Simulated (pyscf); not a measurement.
## Four-centre exchange: HO–Zr(OH)(F)–F + H₂ → H₂O + HO–ZrH(F)–F

Gas phase, singlet surface, charge 0. Bonds broken: O1–Zr2, H8–H9. Bonds formed: O1–H8, Zr2–H9. PySCF, gas phase, ωB97X-D3(BJ)/def2-SVP geometries.

Transition state (Å):

```xyz
9

O     -1.4547     0.8332    -0.6406
Zr     0.0075    -0.0177     0.7028
O      0.3716     1.1390     2.1654
F      0.3797    -1.8478     1.1024
F      1.3509     0.3230    -0.6215
H     -1.6966     1.7240    -0.9189
H      0.6835     1.6207     2.9320
H     -2.0546     0.3110     0.2117
H     -1.9999    -0.3621     1.0787
```

One imaginary mode, 1056i cm⁻¹; descent along it reached the two sides named, in the forms told below.

| bond | change | reactant side (Å) | saddle | product side |
|---|---|---|---|---|
| O1–Zr2 | breaks | 1.918 | 2.160 | 2.364 |
| H8–H9 | breaks | 0.760 | 1.099 | 2.374 |
| O1–H8 | forms | 2.6 | 1.166 | 0.967 |
| Zr2–H9 | forms | 3.0 | 2.071 | 1.882 |

Electronic energies relative to the separated reactants (kcal/mol):

```
level                   barrier  reaction energy  reverse barrier
----------------------  -------  ---------------  ---------------
ωB97X-D3(BJ)/def2-TZVP     32.1            +38.5             -6.4
PBE/def2-TZVP              29.4            +37.2             -7.8
r²SCAN/def2-TZVP           30.5            +39.6             -9.2
B3LYP-D3(BJ)/def2-TZVP     32.7            +38.3             -5.6
PBE0-D3(BJ)/def2-TZVP      30.0            +36.6             -6.6
M06-2X/def2-TZVP           33.0            +39.2             -6.2
ωB97M-D3(BJ)/def2-TZVP     32.7            +36.8             -4.1
```

With ωB97M-D3(BJ)/def2-TZVP energies and thermal terms (ideal gas, 1 atm, RRHO with modes under 100 cm⁻¹ raised to 100, one conformer, R ln 2 for the chiral saddle and for chiral minima without a mode under 150 cm⁻¹), in kcal/mol:

```tsv
T (K)	ΔH‡	ΔG‡	ΔH	ΔG
298	33.4	41.7	+39.1	+36.9
600	32.4	50.6	+37.8	+35.3
900	32.1	59.8	+36.9	+34.2
1200	32.3	69.1	+36.2	+33.4
```

On the product side the descent ends in an adduct with a O–Zr contact (not fully relaxed), 17.2 kcal/mol under the separated species and 10.8 kcal/mol under the saddle at ωB97X-D3(BJ)/def2-TZVP. At ωB97X-D3(BJ)/def2-TZVP, PBE, r²SCAN, B3LYP-D3(BJ), PBE0-D3(BJ), M06-2X, ωB97M-D3(BJ) the saddle lies under the separated products, which points to a path from their complex (located at ωB97X-D3(BJ) alone), and parting the products costs more than the saddle. What is counted as broken (O–Zr) persists as a longer contact in the product adduct; parting that adduct is a step of its own. At the saddle there is also a short H–Zr contact that neither side keeps. This is the saddle that the search found; another between the same sides may lie lower. Elements past Kr carry the def2 core potentials, without spin-orbit coupling.
